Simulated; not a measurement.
# quartet CH4N at 6 levels

Wanted: a comparison of 6 runs (UHF/STO-3G, U-revPBE/STO-3G, U-wB97M-V/STO-3G, UB2PLYP/STO-3G, RPA@PBE/STO-3G, UBCCD(T)/STO-3G) of quartet CH4N. 

The calculation is run with an electronic-structure code.

44 further runs of the same task are left out: 1 that didn't finish, 43 set aside as unsound or not needed.

## Step 1: The molecule

CH4N: 6 atoms, total charge 0, spin state quartet. As SMILES of the parent species, `[CH2]N`. The shape is that of a PBE0-D4/def2-TZVP optimisation. This is one conformer, not always the lowest. That shape belongs to the parent species and isn't relaxed for this state.

Bond lengths: C1–N2 1.386 Å, C1–H3 1.082 Å, C1–H4 1.082 Å, N2–H5 1.008 Å, N2–H6 1.008 Å. Angles: C1–N2–H5 115.5°, C1–N2–H6 115.5°, N2–C1–H3 116.9°, N2–C1–H4 116.8°, H5–N2–H6 111.4°, H3–C1–H4 118.6°.

## Step 2: A single-point energy at UHF/STO-3G (run 1)

Input file in.yaml:

```yaml
crystal:
  periodic: [false, false, false]
  atoms:
    - {symbol: C, position_ang: [-0.319900, -0.571400, -0.195400]}
    - {symbol: "N", position_ang: [0.368400, 0.544400, 0.254100]}
    - {symbol: H, position_ang: [-1.285500, -0.763000, 0.252600]}
    - {symbol: H, position_ang: [0.275200, -1.412900, -0.523600]}
    - {symbol: H, position_ang: [1.200400, 0.778600, -0.264400]}
    - {symbol: H, position_ang: [-0.196500, 1.360300, 0.430400]}
basis:
  gaussian: {orbitals: STO-3G}
magnetization: {spin_polarized: true, initial_magnetization: 3}
hamiltonian: {xc: hf}
accuracy: high
```

Run with:

```console
dft run in.yaml --threads 1 --pin off --max-ram 2610MiB --events-out events.jsonl --progress --plain --runs-dir runs
```

Output:

```text
Warning: RAYON_NUM_THREADS=1 ignored (pool sized by the plan → 1); use --threads N
Functional definition: HF
  name "HF"
  exchange = exact_x
  correlation = 0
231 factors; integrals over basis functions are off by at most 7.9e-9 eV
mean field evaluation 1: about -2527.3969 eV, gradient 6.8e0 eV
mean field evaluation 2: about -2527.5951 eV, gradient 6.8e0 eV
mean field evaluation 4: about -2528.2856 eV, gradient 1.3e0 eV
mean field evaluation 8: about -2528.3399 eV, gradient 5.7e-3 eV
mean field evaluation 16: about -2527.7970 eV, gradient 4.1e0 eV
mean field evaluation 32: about -2527.7562 eV, gradient 1.8e0 eV
mean field -2528.33845055 eV, -92.9147242885 hartree, gradient 7.1e-8 eV, S^2 3.766668; 0 other end points of the search recorded, 0 dependent functions left out
reference -2528.33845055 eV, -92.9147242885 hartree; 10, 7 occupied and 4, 7 virtual orbitals, 231 factors
Total energy: -2528.33845055 eV, -92.9147242885 hartree
```

It took 0.1 s on 1 thread of Arm Neoverse V1, shared host.

## Step 3: A single-point energy at U-revPBE/STO-3G (run 2)

Input file molecule.yaml:

```yaml
crystal:
  periodic: [false, false, false]
  atoms:
    - {symbol: C, position_ang: [-0.319900, -0.571400, -0.195400]}
    - {symbol: "N", position_ang: [0.368400, 0.544400, 0.254100]}
    - {symbol: H, position_ang: [-1.285500, -0.763000, 0.252600]}
    - {symbol: H, position_ang: [0.275200, -1.412900, -0.523600]}
    - {symbol: H, position_ang: [1.200400, 0.778600, -0.264400]}
    - {symbol: H, position_ang: [-0.196500, 1.360300, 0.430400]}
basis:
  gaussian:
    orbitals: STO-3G
magnetization:
  spin_polarized: true
  initial_magnetization: 3
hamiltonian:
  xc: {name: revPBE}
accuracy: high
```

Run with:

```console
dft run molecule.yaml --threads 1 --pin off --max-ram 2610MiB --events-out events.jsonl --progress --plain --runs-dir runs
```

Output:

```text
Warning: RAYON_NUM_THREADS=1 ignored (pool sized by the plan → 1); use --threads N
Functional definition: revPBE
  name "revPBE"
  parameter kappa = 1.245
  parameter beta = 0.06672455060314922
  exchange = pbe_x(kappa = kappa, mu = beta*pi^2/3)
  correlation = pbe_c(beta = beta)
231 factors; integrals over basis functions are off by at most 7.9e-9 eV
mean field evaluation 1: about -2543.2753 eV, gradient 3.6e0 eV
mean field evaluation 2: about -2543.1850 eV, gradient 4.5e0 eV
mean field evaluation 4: about -2543.4184 eV, gradient 3.6e-1 eV
mean field evaluation 8: about -2543.3824 eV, gradient 3.0e-2 eV
mean field evaluation 16: about -2543.3824 eV, gradient 2.1e-5 eV
mean field evaluation 32: about -2542.6604 eV, gradient 4.2e-4 eV
mean field -2543.38235814 eV, -93.4675776952 hartree, gradient 7.2e-8 eV, S^2 3.753040; 2 other end points of the search recorded, 0 dependent functions left out
reference -2543.38236037 eV, -93.4675777771 hartree; 10, 7 occupied and 4, 7 virtual orbitals, 231 factors
Total energy: -2543.38236037 eV, -93.4675777771 hartree
```

Wall time 2.4 s (1 thread of Arm Neoverse V1, shared host); peak memory 0.12 GiB.

Runs 3 to 5 aren't shown in full; the table further down has their settings and results.

## Step 4: The energy at UBCCD(T)/STO-3G (run 6)

Input file input.yaml:

```yaml
crystal:
  periodic: [false, false, false]
  atoms:
    - {symbol: C, position_ang: [-0.319900, -0.571400, -0.195400]}
    - {symbol: N, position_ang: [0.368400, 0.544400, 0.254100]}
    - {symbol: H, position_ang: [-1.285500, -0.763000, 0.252600]}
    - {symbol: H, position_ang: [0.275200, -1.412900, -0.523600]}
    - {symbol: H, position_ang: [1.200400, 0.778600, -0.264400]}
    - {symbol: H, position_ang: [-0.196500, 1.360300, 0.430400]}
basis:
  gaussian: {orbitals: STO-3G}
magnetization: {spin_polarized: true, initial_magnetization: 3}
correlation: {method: bccd_t, frozen_orbitals: {C: 1, H: 0, "N": 1}}
accuracy: high
scf: {omitted_lower_state_checks: [cluster_reference, increment]}
```

Run with:

```console
dft run input.yaml --threads 1 --pin off --max-ram 2610MiB --events-out events.jsonl --progress --plain --runs-dir runs
```

Output (excerpt; [...] marks lines left out):

```text
Warning: RAYON_NUM_THREADS=1 ignored (pool sized by the plan → 1); use --threads N
Functional definition: HF
  name "HF"
[...]
231 factors; integrals over basis functions are off by at most 7.9e-9 eV
[...]
mean field -2528.33845055 eV, -92.9147242885 hartree, gradient 7.1e-8 eV, S^2 3.766668; 2 other end points of the search recorded, 0 dependent functions left out
2 core orbitals not correlated: weight in the atoms' cores, before any rotation towards them, 1.000 or more for the frozen orbitals, at most 0.000 for the correlated occupied ones
reference -2528.33845055 eV, -92.9147242885 hartree; 8, 5 occupied and 4, 7 virtual orbitals, 231 factors
second order -1.81023877 eV of doubles, -0.00000000 eV of singles
cycle   1  -2.34885516 eV  change   -5.4e-1 eV  update   5.7e-2
[...]
cycle  33  -2.69380917 eV  change   5.5e-10 eV  update  4.5e-10
perturbative correction -0.02256352 eV, -0.0008291942 hartree
Total energy: -2531.05482325 eV, -93.0145491439 hartree
Checks for a lower state left out: cluster_reference, increment
```

Wall time 0.26 s (1 thread of Arm Neoverse V1, shared host).

## Step 5: All runs side by side

```csv
run,level,frozen core orbitals,energy (Eh),⟨S²⟩,wall time
1,UHF/STO-3G,–,-92.914724,3.767,0.1 s
2,U-revPBE/STO-3G,–,-93.467578,3.753,2.4 s
3,U-wB97M-V/STO-3G,–,-93.448891,3.753,20 s
4,UB2PLYP/STO-3G,2,-93.312314,3.757,1.7 s
5,RPA@PBE/STO-3G,2,-93.100330,3.753,2.7 s
6,UBCCD(T)/STO-3G,2,-93.014549,3.767,0.26 s
```

## Step 6: Outcome

| quantity | value |
| --- | --- |
| run 6: total energy | -93.01455 Eh |
| run 6: correlation energy (2 core orbitals frozen) | -99.8 mEh |
| run 6: (T) correction | -0.83 mEh |
| run 6: ⟨S²⟩ of the reference determinant | 3.767 |

In words: Totals of different functionals can't be ranked against each other. In runs 1, 2, 3, 4, 5, 6 the basis is minimal, so the values are rough. All runs together took 27 s, the longest 20 s.
